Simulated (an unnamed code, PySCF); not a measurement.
Molecule: C4H5, net charge 0, doublet state. It need not be the lowest isomer of its formula. 
Structure (B3LYP-D3(BJ)/def2-TZVP (unnamed code) minimum search):
SMILES: [CH]1C=CC1
```xyz
9

C      0.0104    -0.7333     0.7405
C     -0.1536     0.6505     0.7726
C      0.1554    -0.7767    -0.6451
C     -0.0106     0.7416    -0.7489
H      0.0213    -1.4944     1.5091
H     -0.3171     1.3823     1.5486
H      0.3196    -1.5575    -1.3716
H      0.8622     1.2907    -1.1113
H     -0.8961     1.0863    -1.2889
```
Charge 0, spin multiplicity 2.

Total electronic energies in hartree. Correlated levels leave the core frozen unless marked. Open shells are spin-unrestricted. No spin-orbit coupling. Non-relativistic. CBS marks a two-point X^-3 extrapolation of the correlation energy; Hartree-Fock from the larger set. The bracket is a focal-point correction in the basis named.

The UHF reference is spin-contaminated (<S^2> 0.21 over the pure value in the largest basis). 

| level | program | energy (Eh) |
|---|---|---|
| HF/STO-3G | unnamed code | -152.42843 |
| HF/aug-cc-pVDZ | unnamed code | -154.30694 |
| HF-D3(BJ)/def2-TZVPD | PySCF + dftd3 | -154.39572 |
| RI-HF/cc-pVTZ | unnamed code | -154.34184 |
| RI-HF/cc-pVQZ | unnamed code | -154.35145 |
| PBE-D3(BJ)/def2-TZVPD | unnamed code + dftd3 | -155.17095 |
| BLYP/def2-TZVPD | unnamed code | -155.30014 |
| revPBE-D3(BJ)/def2-TZVPD | unnamed code + dftd3 | -155.35087 |
| B97M-V/def2-TZVPD | unnamed code | -155.38158 |
| B3LYP/def2-TZVPD | unnamed code | -155.38092 |
| PBE0/STO-3G | unnamed code | -153.25382 |
| PBE0/def2-SVP | unnamed code | -155.02126 |
| PBE0-D4/def2-TZVP | unnamed code + dftd4 | -155.18990 |
| TPSSh/def2-TZVPD | PySCF | -155.39457 |
| wB97M-V/def2-TZVPD | unnamed code | -155.29757 |
| B2PLYP-D4/def2-TZVPD | unnamed code + dftd4 | -155.22768 |
| RPA@PBE/cc-pVTZ | unnamed code | -155.33652 |
| MP2/6-31G* | unnamed code | -154.75677 |
| MP2/cc-pVDZ | unnamed code | -154.79603 |
| SCS-MP2/6-31G | unnamed code | -154.53699 |
| SCS-MP2/6-31G* | unnamed code | -154.74815 |
| CCSD/cc-pVDZ | unnamed code | -154.84842 |
| RI-MP2/CBS(cc-pVTZ,cc-pVQZ)+[CCSD(T)-MP2]/cc-pVTZ | unnamed code | -155.0989 |

Totals of different functionals don't rank their quality; only differences between species are comparable.
